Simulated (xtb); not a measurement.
The aim was a calculation of CH2F2, triplet, at the geometry of the source list (a higher spin typed on purpose: for a closed-shell molecule this is an excited state) with GFN2-xTB with ALPB(water) run with xtb.

Here is a job for xtb.
```
$ xtb mol.xyz --gfn 2 --chrg 0 --uhf 2 --alpb water --json

# file mol.xyz
6

F    -1.06630000   -0.74440000   -0.06750000
C    -0.00230000    0.07460000    0.00820000
F     1.10940000   -0.67610000   -0.08880000
H    -0.00830000    0.57280000    0.98710000
H    -0.03250000    0.77310000   -0.83900000
H    -0.03250000    0.77310000   -0.83900000
```

What the program printed (banner, timings and long lists left out):

```
   ID    Z sym.   atoms
    1    9 F      1, 3
    2    6 C      2
    3    1 H      4-6

           -------------------------------------------------
          |                Calculation Setup                |
           -------------------------------------------------

########################################################################
[ERROR] Program stopped due to fatal error
-3- Some atoms in the start geometry are *very* close
-2- XTB REFUSES TO CONTINUE WITH THIS CALCULATION!
-1- Found *very* short distance of  0.000E+00 for H5-H6
########################################################################
```

### Question
What went wrong, and how is it mended?

### Answer
The line of atom 5 was pasted twice. The program stops before any SCF cycle: `-1- Found *very* short distance of  0.000E+00 for H5-H6`. Mend: delete the second copy.
```diff
 # file mol.xyz
-6
+5
-H    -0.03250000    0.77310000   -0.83900000
```
The mended run converges to -12.07424 Eh.
